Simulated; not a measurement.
The input, for the program:

```yaml
crystal:
  periodic: [false, false, false]
  atoms:
    - {symbol: C, position_ang: [0.002337, -0.343804, 1.258948]}
    - {symbol: Al, position_ang: [0.001504, -0.111421, -0.704436]}
    - {symbol: O, position_ang: [0.049468, -0.135383, -2.347703]}
    - {symbol: H, position_ang: [-0.053309, 0.590608, 1.793190]}
basis:
  gaussian: {orbitals: 6-31G}
magnetization: {spin_polarized: false}
correlation: {method: ccsd_t, frozen_orbitals: {C: 20}}
output: {forces: true}
```

```sh
$ dft run in.yaml --threads 1 --pin off --events-out ev --progress --plain --max-ram 2393MiB
```

One thing in this input was set wrong on purpose, beside settings that are merely unusual. What is the gravest fault, and what does the program do?

Wrong frozen-orbital counts. How the run ends: refused.
```
Error: "frozen_orbitals" has no count for Al
```

Timing: the CCSD(T)/6-31G run behind this (4 atoms in its input) lasted 0.03 s of wall time on one thread of Arm Neoverse V1. The host was shared with other jobs. The program was a development build.
